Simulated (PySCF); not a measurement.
# Static response to an electric field

Species: C4H7FO.
SMILES with atom numbers: `[CH3:1][C:2](=[O:3])[CH2:4][CH2:5][F:6]` (hydrogens: H7, H8, H9 on C1; H10, H11 on C4; H12, H13 on C5)

Geometry (GFN2-xTB, Å), atoms numbered from 1 in this order:
```
atom  x, y, z in Å
C1     1.760    0.158   -0.015
C2     0.601   -0.742    0.298
O3     0.623   -1.592    1.150
C4    -0.654   -0.474   -0.524
C5    -1.572    0.478    0.240
F6    -1.027    1.738    0.280
H7     2.085   -0.010   -1.040
H8     2.586   -0.035    0.664
H9     1.441    1.195    0.070
H10   -1.192   -1.412   -0.669
H11   -0.405   -0.034   -1.489
H12   -2.543    0.576   -0.257
H13   -1.707    0.154    1.276
```

Level: PBE0/def2-SVPD (PySCF), static field, nuclei fixed, core orbitals frozen in the response. The polarisability tensor in these axes (au):

```
x   57.41 -0.14  1.02
y   -0.14 51.94 -4.41
z    1.02 -4.41 48.85
```

Problem. Give the principal values, the mean and the anisotropy Δα = √{½[(α1 − α2)² + (α2 − α3)² + (α1 − α3)²]}.

Solution. Principal values 45.68, 54.87 and 57.65 au; mean 52.73 au = 7.81 Å³ = 8.69 × 10⁻⁴⁰ C²·m²/J; Δα = 10.85 au (21 % of the mean).

Problem. What is the dipole moment, and where does it point?

Solution. (-0.69, 0.60, -2.19) D, 2.38 D in size, pointing from the negative to the positive side. Measured along this direction, the outermost atoms are O3 at the negative end and H11 at the positive end.

Problem. Estimate the molar refractivity from the static electronic polarisability.

Solution. Lorentz–Lorenz: R = (4π/3)N_A α = 2.5225 cm³/(mol·Å³) × 7.81 Å³ = 19.7 cm³/mol, in the limit of long wavelengths.

Problem. In TDDFT the mean static polarisability is Σ f/ω² over all singlet excitations (ω in hartree). How much of it do the 6 lowest give? Their energies (eV) and oscillator strengths: 4.43, 0.0002; 6.99, 0.0261; 7.65, 0.0155; 7.86, 0.0140; 7.96, 0.0019; 8.07, 0.0478.

Solution. They add up to 1.33 au, 2.5 % of the 52.73 au; the largest single term is 0.54 au, from the state at 8.07 eV. Terms in order: 0.01, 0.40, 0.20, 0.17, 0.02, 0.54 au. Higher excitations give the rest. The strengths listed sum to 0.105.

Problem. In a dilute gas of rigid molecules at 500 K, how does the orientational term μ²/3kT compare with the electronic polarisability?

Solution. In Gaussian units μ²/3kT = 27.31 Å³ against 7.81 Å³, a ratio of 3.49; the Debye molar polarisation (4π/3)N_A(α + μ²/3kT) is 88.6 cm³/mol, leaving out the vibrational part.

Geometry: GFN2-xTB, one conformer, isolated molecule.

A run of the TDDFT PBE0/def2-SVPD calculation behind this (13 atoms in its input) took 22 s on one thread of Arm Neoverse V2, with a peak memory of 0.74 GiB. The host was shared with other jobs.
